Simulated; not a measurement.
Stretching the P1–H2 bond in PH (multiplicity 3 held). Energies count from the point at 1.429 Å.


R- and RO- levels are restricted; in cc, def2 and unpolarised 6-31G sets they are followed outwards from rest. Unrestricted levels (U-) break spin symmetry where that is lower. Curves can end on different states.

Correlated levels freeze the cores.

Codes used: the program. Each number belongs to the level named beside it.

### Question
One of these levels gives 85.17 kcal/mol for the energy at R = 5.714 Å. Which one is it?
(A) RO-r2SCAN/cc-pV(T+d)Z
(B) RO-MP2/cc-pV(T+d)Z
(C) RO-wB97X-V/cc-pV(T+d)Z
(D) U-wB97X-V/cc-pV(T+d)Z

### Answer
B, RO-MP2/cc-pV(T+d)Z. The others give 125.50 (RO-r2SCAN/cc-pV(T+d)Z), 167.13 (RO-wB97X-V/cc-pV(T+d)Z), 76.77 (U-wB97X-V/cc-pV(T+d)Z)

Doubts at one or more of the structures used: a restricted determinant that unrestricted orbitals would lower (RO-r2SCAN/cc-pV(T+d)Z, RO-wB97X-V/cc-pV(T+d)Z, RO-MP2/cc-pV(T+d)Z); a spin-contaminated determinant (U-wB97X-V/cc-pV(T+d)Z).
